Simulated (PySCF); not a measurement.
Isomers of C4H12Si, from PBE0-D3(BJ)/def2-SVP geometry optimisation, gas phase in PySCF. One conformer each, no zero-point energy, no frequencies.

Question: Which isomer lies lowest at this level?
A. `[CH3:1][CH2:2][SiH2:3][CH2:4][CH3:5]` with C1–C2–Si3–C4 180°, C2–Si3–C4–C5 180° (diethylsilane): A = 13297, B = 1500, C = 1417 MHz, dipole 0.87 D
B. `CC(C)(C)[SiH3]`: A = 4322, B = 2820, C = 2819 MHz, dipole 0.82 D
C. `C[Si](C)(C)C`: A = 3082, B = 3079, C = 3077 MHz, dipole 0.00 D
D. `[CH3:1][CH2:2][CH2:3][SiH2:4][CH3:5]` with C1–C2–C3–Si4 179°, C2–C3–Si4–C5 -61°: A = 7955, B = 1692, C = 1522 MHz, dipole 0.81 D

Answer: C. That is `C[Si](C)(C)C`, 19.9 kcal/mol below the next.

```
        SMILES                           mapped SMILES      E (Eh)  relative (kcal/mol)  relative (kJ/mol)  dipole (D)
  C[Si](C)(C)C  [CH3:1][Si:2]([CH3:3])([CH3:4])[CH3:5]  -448.66900                  0.0                0.0        0.00
    CCC[SiH2]C    [CH3:1][CH2:2][CH2:3][SiH2:4][CH3:5]  -448.63734                 19.9               83.1        0.81
    CC[SiH2]CC    [CH3:1][CH2:2][SiH2:3][CH2:4][CH3:5]  -448.63294                 22.6               94.7        0.87
CC(C)(C)[SiH3]  [CH3:1][C:2]([CH3:3])([CH3:4])[SiH3:5]  -448.62313                 28.8              120.4        0.82
```

Cost: 4 timed runs behind this (PBE0-D3(BJ)/def2-SVP geometry optimisation; inputs of 17 atoms) took 30 to 37 s of wall time each, on one thread of Intel Xeon 6975P-C or Intel Xeon Platinum 8488C (where recorded). Some hosts were shared with other jobs.
